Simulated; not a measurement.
C₂H₇N, charge -1, doublet, at the geometry of the source list (a state made from the parent by changing its charge; the spin is typed, not shown lowest) (a gas-phase anion, which may not be bound at this level); B3LYP/6-31G run with an electronic-structure code.

The input:
Input:
```yaml
crystal:
  periodic: [false, false, false]
  atoms:
    - {symbol: C, position_ang: [1.18970000, 0.18650000, 0.13320000]}
    - {symbol: N, position_ang: [-0.00830000, 0.19880000, -0.68070000]}
    - {symbol: C, position_ang: [-1.20580000, -0.08280000, 0.08390000]}
    - {symbol: H, position_ang: [1.35830000, -0.76830000, 0.65570000]}
    - {symbol: H, position_ang: [1.10620000, 0.97390000, 0.88260000]}
    - {symbol: H, position_ang: [2.04980000, 0.39670000, -0.49920000]}
    - {symbol: H, position_ang: [0.08390000, -0.48530000, -1.42740000]}
    - {symbol: H, position_ang: [-1.17930000, -1.05360000, 0.60350000]}
    - {symbol: H, position_ang: [-2.06480000, -0.06590000, -0.58390000]}
    - {symbol: H, position_ang: [-1.32970000, 0.70000000, 0.83240000]}
basis:
  gaussian:
    orbitals: 6-31G
hamiltonian:
  xc: b3lyp
total_charge: -1
magnetization: {spin_polarized: true, initial_magnetization: 1}
```

The log (banner, timings and long lists left out):

```
Functional definition: B3LYP
610 factors; integrals over basis functions are off by at most 1.9e-4 eV
mean field evaluation 1: about -3671.0450 eV, gradient 1.5e1 eV
mean field evaluation 2: about -3670.9066 eV, gradient 1.6e1 eV
mean field evaluation 4: about -3672.2157 eV, gradient 9.9e-1 eV
mean field evaluation 8: about -3672.4657 eV, gradient 3.6e-2 eV
mean field evaluation 16: about -3672.4657 eV, gradient 1.5e-4 eV
mean field -3672.46573672 eV, -134.9606265378 hartree, gradient 1.3e-5 eV, S^2 0.750909; 0 other end points of the search recorded, 0 dependent functions left out
reference -3672.46594425 eV, -134.9606341645 hartree; 14, 13 occupied and 27, 28 virtual orbitals, 610 factors
Total energy: -3672.46594425 eV, -134.9606341645 hartree
```
